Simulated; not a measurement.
A run for the program: R-CCSD(T)/aug-cc-pV(T+d)Z on H4S2 (a complex), monomers drawn apart or pushed together. Files ending in .json are basis or fitting sets from the Basis Set Exchange.

Input:
```yaml
crystal:
  periodic: [false, false, false]
  atoms:
    - {symbol: S, position_ang: [-0.53155275, -0.17018157, -0.04665556]}
    - {symbol: H, position_ang: [0.13573610, 0.98160321, -0.22418310]}
    - {symbol: H, position_ang: [0.51172388, -0.91038140, -0.45542563]}
    - {symbol: S, position_ang: [1.90831060, -0.60694150, 5.65772430]}
    - {symbol: H, position_ang: [1.25449847, -0.51522053, 4.48309853]}
    - {symbol: H, position_ang: [0.82776985, -1.08476711, 6.29487589]}
basis:
  gaussian:
    orbitals: aug-cc-pV_T+d_Z.json
magnetization: {spin_polarized: false}
correlation: {method: ccsd_t, electrons: outside_noble_gas}
scf: {lower_state_search: off}
```

The log:

```
WARN dft: RAYON_NUM_THREADS=1 ignored (pool sized by the plan → 1); use --threads N
Functional definition: HF
these checks for a lower state are left out or cut short: stability, starts, cluster_reference, orbital_swaps, neighbouring_geometries, increment
integrals: 0.80 GiB planned
1136 factors; integrals over basis functions are off by at most 1.1e-3 eV
mean field: 0.51 GiB planned
mean field evaluation 1: about -21698.0119 eV, gradient 1.6e1 eV
mean field evaluation 2: about -21698.0680 eV, gradient 1.6e1 eV
mean field evaluation 4: about -21699.2003 eV, gradient 2.0e0 eV
mean field evaluation 8: about -21699.2288 eV, gradient 8.0e-2 eV
mean field -21699.22889055 eV, -797.4319534621 hartree, gradient 8.8e-7 eV, S^2 0.000000; 0 other end points of the search recorded, 0 dependent functions left out
10 core orbitals not correlated
reference -21699.22889055 eV, -797.4319534621 hartree; 8, 8 occupied and 184, 184 virtual orbitals, 1136 factors
second order -10.62286382 eV of doubles, -0.00000000 eV of singles
coupled cluster: 2.22 GiB planned
cycle   1  -11.56665263 eV  change   -9.4e-1 eV  update   7.0e-2
cycle   2  -11.90781007 eV  change   -3.4e-1 eV  update   2.3e-2
cycle   3  -11.92964825 eV  change   -2.2e-2 eV  update   6.1e-3
cycle   4  -11.92763383 eV  change    2.0e-3 eV  update   1.8e-3
cycle   5  -11.92670217 eV  change    9.3e-4 eV  update   4.4e-4
cycle   6  -11.92657160 eV  change    1.3e-4 eV  update   1.5e-4
cycle   7  -11.92658099 eV  change   -9.4e-6 eV  update   4.3e-5
cycle   8  -11.92657834 eV  change    2.7e-6 eV  update   1.5e-5
perturbative correction -0.47481061 eV, -0.0174489680 hartree
Total energy: -21711.63027949 eV, -797.8876960997 hartree
Checks for a lower state left out: stability, starts, cluster_reference, orbital_swaps, neighbouring_geometries, increment
```

The run converged.

Cost: around 50 core-seconds (rough).
